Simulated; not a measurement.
in.yaml

```yaml
crystal:
  periodic: [false, false, false]
  atoms:
    - {symbol: Al, position_ang: [0.000000, 0.000000, 1.150006]}
    - {symbol: Al, position_ang: [0.000000, 0.000000, -1.150006]}
    - {symbol: H, position_ang: [0.000000, 0.000000, 2.724549]}
    - {symbol: H, position_ang: [0.000000, 0.000000, -2.724549]}
basis:
  gaussian: {orbitals: 6-31G}
correlation: {method: fic_mrcisd_q, electrons: all, active_space: {window: {electrons: 4, orbitals: 4}}}
scf: {lower_state_search: light}
magnetization: {spin_polarized: true, initial_magnetization: 2}
```

```sh
$ dft run in.yaml --threads 1 --pin off --events-out ev --progress --plain --max-ram 2393MiB
```

(1) One thing in this input was set wrong on purpose, beside settings that are merely unusual. What is the gravest fault, and what does the program do?

Results:

(1) Active space on unrestricted orbitals. How the run ends: refused.
```
Error: invalid value for `correlation.active_space`: it starts from restricted Hartree–Fock orbitals; set hamiltonian.xc: hf without magnetization.spin_polarized
```

Time and hardware: the run behind this (4 atoms in its input) lasted 0.03 s of wall time on one thread of Arm Neoverse V1. The host was shared with other jobs. The program was a development build.
